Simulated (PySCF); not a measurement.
# CN···C2H5: magnetic exchange, part 2 of 2

PySCF 2.14.0. Atoms count from 0.

## (5) Magnetic exchange: CASSCF and SC-NEVPT2/def2-SVP (6,6)

Job settings and geometry (Å):

```
{"job": {"kind": "cas", "basis": "def2-SVP", "active": "natural", "max": 6, "thr": 0.008, "zfs": false}, "charge": 0, "high_spin_multiplicity": 3, "spin_sites": [[[0, 1], 1], [[2, 3, 4, 5, 6, 7, 8], 1]]}
C     -1.204200    -0.416400    -2.142700
N     -2.339900    -0.416400    -2.142700
C      0.195800    -0.416400     1.201300
C      0.710400     0.499300     0.172000
H     -0.781800    -0.289600     1.620200
H      0.825700    -1.190700     1.593900
H      1.499400     1.147900     0.575100
H     -0.076500     1.135900    -0.225200
H      1.170900    -0.053600    -0.651900
```

With the program's defaults for keys left out, this is: CASSCF and SC-NEVPT2/def2-SVP spin states, gas phase.

Output:

```text
start orbitals: natural orbitals of the high-spin HF determinant (converged)
active space: 6 electrons in 6 orbitals, 12 closed; orbitals optimised for multiplicities 3 1
macro   0  E = -170.7362111325  dE =  0.000e+00  |g| = 1.026e-01
macro   1  E = -170.7400760410  dE = -3.865e-03  |g| = 3.036e-02
macro   2  E = -170.7405004748  dE = -4.244e-04  |g| = 9.264e-03
macro   3  E = -170.7405169828  dE = -1.651e-05  |g| = 3.492e-03
macro   4  E = -170.7405219625  dE = -4.980e-06  |g| = 1.623e-03
macro   5  E = -170.7405229953  dE = -1.033e-06  |g| = 1.053e-03
macro   6  E = -170.7405233043  dE = -3.090e-07  |g| = 3.456e-04
macro   7  E = -170.7405233748  dE = -7.051e-08  |g| = 2.191e-04
CASSCF converged, mean energy = -170.7405233748
2S+1 = 3  root 0  E(CAS) = -170.74060699  E(NEVPT2) = -171.17913002  occupations 1.922 1.922 1.000 1.000 0.078 0.078
2S+1 = 1  root 0  E(CAS) = -170.74043976  E(NEVPT2) = -171.17896254  occupations 1.922 1.922 1.020 0.980 0.079 0.078
```

Wall time 0.9 s (1 thread of Arm Neoverse V2, shared host); peak memory 0.3 GiB.

In short:

```tsv
quantity	value
J (CASSCF)	18 cm⁻¹
J (NEVPT2)	18 cm⁻¹
low less high spin (NEVPT2)	0.1 kcal/mol
diradical index y0	0.98
```

## (6) Magnetic exchange: CASSCF and SC-NEVPT2/6-31G (6,6) in dimethylsulfoxide

Job settings and geometry (Å):

```
{"job": {"kind": "cas", "basis": "6-31G", "active": "natural", "max": 6, "thr": 0.008, "zfs": false, "solvent": "dimethylsulfoxide", "x2c": false}, "charge": 0, "high_spin_multiplicity": 3, "spin_sites": [[[0, 1], 1], [[2, 3, 4, 5, 6, 7, 8], 1]]}
C     -1.204200    -0.416400    -2.142700
N     -2.339900    -0.416400    -2.142700
C      0.195800    -0.416400     1.201300
C      0.710400     0.499300     0.172000
H     -0.781800    -0.289600     1.620200
H      0.825700    -1.190700     1.593900
H      1.499400     1.147900     0.575100
H     -0.076500     1.135900    -0.225200
H      1.170900    -0.053600    -0.651900
```

With the program's defaults for keys left out, this is: CASSCF and SC-NEVPT2/6-31G spin states, IEF-PCM dimethylsulfoxide.

Output:

```text
start orbitals: natural orbitals of the high-spin HF determinant (converged)
active space: 6 electrons in 6 orbitals, 12 closed; orbitals optimised for multiplicities 3 1
macro   0  E = -170.8046661185  dE =  0.000e+00  |g| = 7.381e-02
macro   1  E = -170.8077985561  dE = -3.132e-03  |g| = 2.794e-02
macro   2  E = -170.8081753658  dE = -3.768e-04  |g| = 6.709e-03
macro   3  E = -170.8081896977  dE = -1.433e-05  |g| = 2.849e-03
macro   4  E = -170.8081943159  dE = -4.618e-06  |g| = 1.426e-03
macro   5  E = -170.8081949958  dE = -6.799e-07  |g| = 6.256e-04
macro   6  E = -170.8081950915  dE = -9.571e-08  |g| = 1.426e-04
CASSCF converged, mean energy = -170.8081950915
2S+1 = 3  root 0  E(CAS) = -170.80825603  E(NEVPT2) = -171.06780577  occupations 1.914 1.914 1.000 1.000 0.086 0.086
2S+1 = 1  root 0  E(CAS) = -170.80813415  E(NEVPT2) = -171.06768673  occupations 1.914 1.914 1.025 0.975 0.086 0.086
```

Run time: 1.2 s. Hardware: 1 thread of Arm Neoverse V2, shared host; peak memory 0.3 GiB.

The solvent's field is frozen at that of the high-spin determinant; only differences between these total energies have meaning.

In short:

```tsv
quantity	value
J (CASSCF)	13 cm⁻¹
J (NEVPT2)	13 cm⁻¹
low less high spin (NEVPT2)	0.1 kcal/mol
diradical index y0	0.98
```

## (7) Magnetic exchange: CASSCF and SC-NEVPT2/def2-SVP, X2C (2,2)

Job settings and geometry (Å):

```
{"job": {"kind": "cas", "basis": "def2-SVP", "active": "magnetic", "zfs": true, "x2c": true}, "charge": 0, "high_spin_multiplicity": 3, "spin_sites": [[[0, 1], 1], [[2, 3, 4, 5, 6, 7, 8], 1]]}
C     -1.204200    -0.416400    -2.142700
N     -2.339900    -0.416400    -2.142700
C      0.195800    -0.416400     1.201300
C      0.710400     0.499300     0.172000
H     -0.781800    -0.289600     1.620200
H      0.825700    -1.190700     1.593900
H      1.499400     1.147900     0.575100
H     -0.076500     1.135900    -0.225200
H      1.170900    -0.053600    -0.651900
```

Method: CASSCF and SC-NEVPT2/def2-SVP spin states, scalar X2C, gas phase.

Output:

```text
start orbitals: natural orbitals of the high-spin HF determinant (converged)
active space: 2 electrons in 2 orbitals, 14 closed; orbitals optimised for multiplicities 3 1
macro   0  E = -170.7179046737  dE =  0.000e+00  |g| = 9.060e-02
macro   1  E = -170.7191812031  dE = -1.277e-03  |g| = 3.196e-02
macro   2  E = -170.7195176243  dE = -3.364e-04  |g| = 1.602e-02
macro   3  E = -170.7195847892  dE = -6.716e-05  |g| = 1.053e-02
macro   4  E = -170.7196092406  dE = -2.445e-05  |g| = 5.917e-03
macro   5  E = -170.7196126812  dE = -3.441e-06  |g| = 2.857e-03
macro   6  E = -170.7196133325  dE = -6.513e-07  |g| = 7.248e-04
macro   7  E = -170.7196135249  dE = -1.924e-07  |g| = 4.696e-04
macro   8  E = -170.7196136996  dE = -1.747e-07  |g| = 7.485e-04
macro   9  E = -170.7196138463  dE = -1.467e-07  |g| = 6.355e-04
macro  10  E = -170.7196138988  dE = -5.249e-08  |g| = 2.449e-04
CASSCF converged, mean energy = -170.7196138988
2S+1 = 3  root 0  E(CAS) = -170.71971015  E(NEVPT2) = -171.25397347  occupations 1.000 1.000
2S+1 = 1  root 0  E(CAS) = -170.71951765  E(NEVPT2) = -171.25381417  occupations 1.024 0.976
2S+1 = 1  root 1  E(CAS) = -170.51513057  E(NEVPT2) = -171.24873600  occupations 2.000 0.000
2S+1 = 1  root 2  E(CAS) = -170.04468111  E(NEVPT2) = -170.78008302  occupations 2.000 0.000
D(spin-spin) = -0.0614 cm-1, E/D = 0.031
D(spin-orbit) = 0.0000 cm-1, D(total) = -0.0614 cm-1, E/D = 0.031
```

It took 1.6 s on 1 thread of Arm Neoverse V2, shared host; peak memory 0.3 GiB.

Key values:

```tsv
quantity	value
J (CASSCF)	21 cm⁻¹
J (NEVPT2)	17 cm⁻¹
low less high spin (NEVPT2)	0.1 kcal/mol
diradical index y0	0.98
zero-field D	-0.061 cm⁻¹
```

## (8) Magnetic exchange: HF/def2-SVP, other SCF options

Settings changed since step 7:

```diff
@@ -1,2 +1,2 @@
-{"job": {"kind": "cas", "basis": "def2-SVP", "active": "magnetic", "zfs": true, "x2c": true}, "charge": 0, "high_spin_multiplicity": 3, "spin_sites": [[[0, 1], 1], [[2, 3, 4, 5, 6, 7, 8], 1]]}
+{"job": {"kind": "bs", "xc": "HF", "basis": "def2-SVP", "rks": true, "scf": {"conv": 0.01, "max_cycle": 72}}, "charge": 0, "high_spin_multiplicity": 3, "spin_sites": [[[0, 1], 1], [[2, 3, 4, 5, 6, 7, 8], 1]]}
 C     -1.204200    -0.416400    -2.142700
```

Level: HF/def2-SVP high-spin, broken-symmetry and restricted single points, gas phase.

Output:

```text
high-spin state, multiplicity 3
final grid: 71480 points
cycle   1  E = -170.5619456642  dE =  2.024e-01  |g| = 3.220e-01  |ddm| = 2.044e+00
cycle   2  E = -170.6138246701  dE = -5.188e-02  |g| = 2.285e-01  |ddm| = 4.998e-01
cycle   3  E = -170.6396926327  dE = -2.587e-02  |g| = 9.300e-02  |ddm| = 2.195e-01
cycle   4  E = -170.6480925139  dE = -8.400e-03  |g| = 3.970e-02  |ddm| = 1.162e-01
converged SCF energy = -170.6480925139

broken-symmetry state, M_S = 0, start: spins of the second site flipped
final grid: 71480 points
cycle   1  E = -170.6504034798  dE = -1.241e-02  |g| = 4.822e-02  |ddm| = 1.822e-01
cycle   2  E = -170.6547091439  dE = -4.306e-03  |g| = 3.351e-02  |ddm| = 8.271e-02
converged SCF energy = -170.6547091439

<S^2> high spin = 2.0182, broken symmetry = 1.0152
E(HS) - E(BS) = 1452.18 cm-1
J_noodleman = -1452.18 cm-1
J_unprojected = -726.09 cm-1
J_yamaguchi = -1447.83 cm-1

restricted closed-shell singlet
final grid: 71480 points
cycle   1  E = -170.5137485486  dE = -3.603e-02  |g| = 4.817e-01  |ddm| = 1.453e+00
cycle   2  E = -170.5712345477  dE = -5.749e-02  |g| = 3.432e-01  |ddm| = 9.254e-01
cycle   3  E = -170.6031089605  dE = -3.187e-02  |g| = 7.522e-02  |ddm| = 3.390e-01
cycle   4  E = -170.6061796205  dE = -3.071e-03  |g| = 4.319e-02  |ddm| = 1.234e-01
converged SCF energy = -170.6061796205
```

Run time: 1 s. Hardware: 1 thread of Arm Neoverse V2, shared host; peak memory 0.3 GiB.

**Diagnosis.** The input is at fault (SCF threshold too loose), so its values are no properties of the molecule.

## (9) Spin gaps side by side

J for H = −2J S1·S2; the gap is low spin less high spin (projected; unprojected where the broken-symmetry state collapsed; or NEVPT2):

```tsv
step	level	geometry	J (cm⁻¹)	gap (kcal/mol)	time
2	CASSCF and SC-NEVPT2/def2-SVP (2,2)	one	18	0.1	1.7 s
3	HF/def2-SVP	one	21	0.1	1 s
4	wB97X/def2-SVP	one	-108	-0.6	7.2 s
5	CASSCF and SC-NEVPT2/def2-SVP (6,6)	one	18	0.1	0.9 s
6	CASSCF and SC-NEVPT2/6-31G (6,6) in dimethylsulfoxide	one	13	0.1	1.2 s
7	CASSCF and SC-NEVPT2/def2-SVP, X2C (2,2)	one	17	0.1	1.6 s
```

CASSCF times leave out a start SCF that an earlier step had already made.

## (10) What came out

The summary covers parts 1 to 2.

| quantity | value |
| --- | --- |
| J (CASSCF) (step 2, CASSCF and SC-NEVPT2/def2-SVP (2,2)) | 21 cm⁻¹ |
| J (NEVPT2) (step 2, CASSCF and SC-NEVPT2/def2-SVP (2,2)) | 18 cm⁻¹ |
| low less high spin (NEVPT2) (step 2, CASSCF and SC-NEVPT2/def2-SVP (2,2)) | 0.1 kcal/mol |
| diradical index y0 (step 2, CASSCF and SC-NEVPT2/def2-SVP (2,2)) | 0.98 |
| J | -108 (wB97X/def2-SVP) to 21 cm⁻¹ (HF/def2-SVP) |
| runs | 0 failed, 1 ended on unsound input |

**Reading.** In step 3 the high-spin state is spin-contaminated, so its J is rough. The levels with a meaningful J disagree on its sign, from -108 to 21 cm⁻¹.
